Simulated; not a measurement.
`OC(Cl)CF` → `[CH2]` (triplet) + `OC(F)Cl` at 400 K and 1 bar (formal loss of a carbene).

Program: an electronic-structure code. Geometries: PBE0-D4/def2-TZVP. ΔE: electronic, gas phase. CBS: MP2 limit from def2 TZ/QZ plus the TZ coupled-cluster correction, frozen cores. This one scheme is used for every species. Triplets are unrestricted, without spin–orbit coupling. Each species was taken in one conformer, which may not be the lowest.

```json
{"species": "`OC(Cl)CF`", "CCSD(T)/CBS energy (Eh)": "-713.24504", "H − E (kJ/mol)": "196.2", "S (J/(mol·K))": "342.4"}
{"species": "`[CH2]` (triplet)", "CCSD(T)/CBS energy (Eh)": "-39.09499", "H − E (kJ/mol)": "59.0", "S (J/(mol·K))": "205.7"}
{"species": "`OC(F)Cl`", "CCSD(T)/CBS energy (Eh)": "-673.99326", "H − E (kJ/mol)": "114.6", "S (J/(mol·K))": "306.3"}
```

H − E and S are ideal-gas, rigid-rotor, harmonic terms from PBE0-D4/def2-TZVP, for one conformer and one mirror image of each species, with the whole ground term of open shells counted as degenerate. 1 Eh = 2625.50 kJ/mol, R = 8.31446 J/(mol·K).

**Question.** By hand: ΔE, ΔH, ΔS and ΔG.

**Answer.** ΔE = (-39.09499) + (-673.99326) − (-713.24504) = 0.15679 Eh = 411.7 kJ/mol. Δ(H − E) = 59.0 + 114.6 − 196.2 = -22.6, so ΔH = 389.1 kJ/mol. ΔS = 205.7 + 306.3 − 342.4 = 169.6 J/(mol·K). ΔG = 389.1 − 400 × (169.6)/1000 = 321.3 kJ/mol.

**Question.** By hand: the equilibrium constant, and the temperature at which ΔG would vanish if ΔH and ΔS stayed fixed.

**Answer.** log₁₀ K = −ΔG/(RT ln 10) = -42.0. ΔG = 0 at ΔH/ΔS = 2294 K.

The number of gas molecules changes by +1, which sets the sign of ΔS. A doubt of 5 kJ/mol in ΔE shifts log₁₀ K by 0.7 here. Other conformers and mirror images would add mixing entropy, several J/(mol·K) or more a flexible species. A triplet takes part, so the spin changes. These are equilibria of isolated gas molecules and say nothing of rates. Largest T1 diagnostic: 0.011 (customary marks: 0.02 for closed shells, 0.045 for open ones).

Wall times of runs on species here (3 to 9 atoms): PBE0-D4/def2-TZVP relaxation (3 runs), 2.4 to 16 s each; PBE0-D4/def2-TZVP vibrational analysis (3 runs), 1.9 to 72 s each. They ran on 2 to 4 threads of various AMD EPYC, Arm Neoverse and Intel Xeon processors. The hosts were shared, so the times are rough. The program was a development build.
